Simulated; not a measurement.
Pulling on the C1–F2 bond in CF (multiplicity 2 held). Energies count from the point at 1.275 Å.


R- and RO- levels are restricted; in cc, def2 and unpolarised 6-31G sets they are followed outwards from rest. Unrestricted levels (U-) break spin symmetry where that is lower. Active spaces are followed from rest. Curves can end on different states.

Cores are frozen in the correlated methods.

Programs: an electronic-structure code with Gaussian orbitals. Values without a source in brackets are computed.

Energies in kJ/mol.

| R (Å) | U-HF/cc-pVTZ | RO-r2SCAN/cc-pVTZ | U-wB97X-V/cc-pVTZ | FIC-MRCISD+Q on CASSCF(11,8)/cc-pVTZ |
|---|---|---|---|---|
| 1.020 | 259 | 285 | 287 | 291 |
| 1.148 | 37 | 51 | 51 | 53 |
| 1.275 | 0 | 0 | 0 | 0 |
| 1.403 | 41 | 26 | 29 | 27 |
| 1.531 | 111 | 83 | 91 | 84 |
| 1.722 | 229 | 185 | 201 | 185 |
| 1.913 | 306 | 285 | 310 | 281 |
| 2.232 | 330 | 426 | 448 | 409 |
| 2.551 | 333 | 528 | 511 | 483 |
| 2.934 | 334 | 609 | 545 | 515 |
| 3.444 | 334 | 669 | 561 | 523 |
| 4.081 | 335 | 704 | 565 | 525 |
| 5.102 | 335 | 724 | 566 | 526 |

Doubts at one or more of the structures used: a spin-contaminated determinant (U-HF/cc-pVTZ, U-wB97X-V/cc-pVTZ); a restricted determinant that unrestricted orbitals would lower (RO-r2SCAN/cc-pVTZ).
